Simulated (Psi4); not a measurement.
**HOF (hypofluorous acid) at SOGGA11/cc-pwCVDZ**

What is the electrostatic solvation energy at fixed shape (ddCOSMO, acetonitrile) of HOF (hypofluorous acid) at SOGGA11/cc-pwCVDZ? 

The results are computed with Psi4 1.11.

1 further run of the same task is left out (set aside as unsound or not needed).

## 1. The molecule

HOF: 3 atoms, total charge 0, spin state singlet. SMILES: `OF`. Geometry: relaxed at GFN2-xTB (4 decimals).

Bond lengths: O1–F2 1.386 Å, O1–H3 0.971 Å. Angles: F2–O1–H3 102.4°.

## 2. The energy at SOGGA11/cc-pwCVDZ

File fho.sdf:

```

     RDKit          3D

  3  2  0  0  0  0  0  0  0  0999 V2000
    0.4144   -0.1971    0.2088 O   0  0  0  0  0  0  0  0  0  0  0  0
   -0.2120    1.0204   -0.0048 F   0  0  0  0  0  0  0  0  0  0  0  0
   -0.2024   -0.8233   -0.2040 H   0  0  0  0  0  0  0  0  0  0  0  0
  2  1  1  0
  3  1  1  0
M  END
$$$$
```

File calc.py:

```python
import psi4
from rdkit import Chem

psi4.set_memory('1600 MB')
psi4.set_num_threads(1)
psi4.set_output_file('psi4.out', False)

rd = Chem.SDMolSupplier('fho.sdf', removeHs=False, sanitize=False)[0]
xyz = rd.GetConformer().GetPositions()
atoms = '\n'.join(f'{a.GetSymbol()} {x:.4f} {y:.4f} {z:.4f}' for a, (x, y, z) in zip(rd.GetAtoms(), xyz))
m = psi4.geometry('0 1\n' + atoms + '\nsymmetry c1')

psi4.set_options(dict(scf_type='pk'))

energy_value, wavefunction = psi4.energy("sogga11/cc-pwCVDZ", molecule=m, return_wfn=True)
print(f'sogga11/cc-pwCVDZ energy: {energy_value:.10f} Eh')
```

The run is started by

```console
python calc.py
```

psi4.out:

```text
[...]
  Running in c1 symmetry.
[...]
  Nuclear repulsion =   34.422388863266590
[...]
  Multiplicity = 1
[...]
  Nalpha       = 9
  Nbeta        = 9
[...]
    Number of basis functions: 41
[...]
   @RKS iter   1:  -175.45476987210810   -1.95861e-01   1.18273e-02 DIIS/ADIIS
[...]
   @RKS iter   8:  -175.52859984603109   -1.20556e-08   4.55104e-07 DIIS
[...]
    Orbital Energies [Eh]
    ---------------------
    Doubly Occupied:
       1A    -24.291487     2A    -18.844326     3A     -1.142125
       4A     -0.856953     5A     -0.514713     6A     -0.421053
       7A     -0.386163     8A     -0.295086     9A     -0.228895
[...]
  @RKS Final Energy:  -175.52859984603109
   => Energetics <=
    Nuclear Repulsion Energy =             34.4223888632665904
    One-Electron Energy =                -312.2852713610084834
    Two-Electron Energy =                 121.7186268007574483
    DFT Exchange-Correlation Energy =     -19.3843441490466297
    Empirical Dispersion Energy =           0.0000000000000000
    VV10 Nonlocal Energy =                  0.0000000000000000
    Total Energy =                       -175.5285998460310850
[...]
 Multipole Moments:
 ------------------------------------------------------------------------------------
     Multipole            Electronic (a.u.)      Nuclear  (a.u.)        Total (a.u.)
 ------------------------------------------------------------------------------------
 L = 1.  Multiply by 2.5417464519 to convert [e a0] to [Debye]
 Dipole X            :         -0.3683162           -0.0795222           -0.4478384
 Dipole Y            :          1.1219361           -1.7430345           -0.6210984
 Dipole Z            :          0.0000000           -0.0000000            0.0000000
 Magnitude           :                                                    0.7657170
[...]
```

The script printed:

```text
sogga11/cc-pwCVDZ energy: -175.5285998460 Eh
```

It took 2 s on 1 thread of Intel Xeon 6975P-C (Granite Rapids), shared host; peak memory 0.33 GiB.

## 3. The energy at SOGGA11/cc-pwCVDZ (ddCOSMO acetonitrile)

File run.py:

```python
import numpy as np
from ase.calculators.psi4 import Psi4
from ase import Atoms

a = Atoms(['O', 'F', 'H'], positions=[
    [0.414430, -0.197140, 0.208800],
    [-0.212000, 1.020440, -0.004820],
    [-0.202430, -0.823300, -0.203980],
])
calc = Psi4(atoms=a, method='sogga11', basis='cc-pwCVDZ', memory='1600MB', num_threads=1, charge=0, multiplicity=1, label='fho')
calc.psi4.set_options({'scf_type': 'pk', 'guess': 'gwh', 'maxiter': 80, 'ddx': True, 'ddx_model': 'cosmo', 'ddx_solvent': 'acetonitrile', 'ddx_radii_set': 'bondi'})
a.calc = calc

print(f'energy: {a.get_potential_energy():.6f} eV')
```

The run is started by

```console
python run.py
```

fho.dat:

```text
[...]
  Running in c1 symmetry.
[...]
  Nuclear repulsion =   34.420598141556617
[...]
  Multiplicity = 1
[...]
  Nalpha       = 9
  Nbeta        = 9
[...]
    Number of basis functions: 41
[...]
   @RKS iter   1:  -167.97804656938118   -1.67978e+02   3.83060e-01 ADIIS
[...]
   @RKS iter  11:  -175.53481332671240   -1.60874e-07   9.42452e-07 DIIS
[...]
    Orbital Energies [Eh]
    ---------------------
    Doubly Occupied:
       1A    -24.294262     2A    -18.841756     3A     -1.143716
       4A     -0.854374     5A     -0.513423     6A     -0.422808
       7A     -0.389294     8A     -0.297013     9A     -0.229813
[...]
  @RKS Final Energy:  -175.53481332671240
   => Energetics <=
    Nuclear Repulsion Energy =             34.4205981415566171
    One-Electron Energy =                -312.3397912845194355
    Two-Electron Energy =                 121.7786482268985679
    DFT Exchange-Correlation Energy =     -19.3874251123756594
    Empirical Dispersion Energy =           0.0000000000000000
    VV10 Nonlocal Energy =                  0.0000000000000000
    DD Solvation Energy =                 -0.0068432982724978
    Total Energy =                       -175.5348133267123956
[...]
 Multipole Moments:
 ------------------------------------------------------------------------------------
     Multipole            Electronic (a.u.)      Nuclear  (a.u.)        Total (a.u.)
 ------------------------------------------------------------------------------------
 L = 1.  Multiply by 2.5417464519 to convert [e a0] to [Debye]
 Dipole X            :         -0.4090133            0.0122824           -0.3967309
 Dipole Y            :          1.0348198           -1.7349403           -0.7001205
 Dipole Z            :         -0.1128470           -0.1855835           -0.2984305
 Magnitude           :                                                    0.8582685
[...]
```

On the terminal:

```text
energy: -4776.545566 eV
```

Wall time 3.3 s (1 thread of Intel Xeon 6975P-C (Granite Rapids), shared host); peak memory 0.29 GiB.

## 4. Summary of results

Level: SOGGA11/cc-pwCVDZ.

```
                                         quantity          value
                          gas phase: total energy  -175.52860 Eh
                         gas phase: dipole moment         1.95 D
                           gas phase: HOMO energy       -6.23 eV
                           gas phase: LUMO energy       -1.64 eV
                         gas phase: HOMO–LUMO gap        4.58 eV
              ddCOSMO, acetonitrile: total energy  -175.53481 Eh
             ddCOSMO, acetonitrile: dipole moment         2.18 D
               ddCOSMO, acetonitrile: HOMO energy       -6.25 eV
               ddCOSMO, acetonitrile: LUMO energy       -1.64 eV
             ddCOSMO, acetonitrile: HOMO–LUMO gap        4.62 eV
ddCOSMO, acetonitrile: solvent term in the energy   -18.0 kJ/mol
 energy change from gas to solvent at fixed shape      -0.169 eV
```

What this shows: The solvent model (ddCOSMO, acetonitrile) lowers the energy by 0.17 eV (−3.9 kcal/mol) at the same shape. It holds the electrostatic part alone, without cavity or dispersion terms.
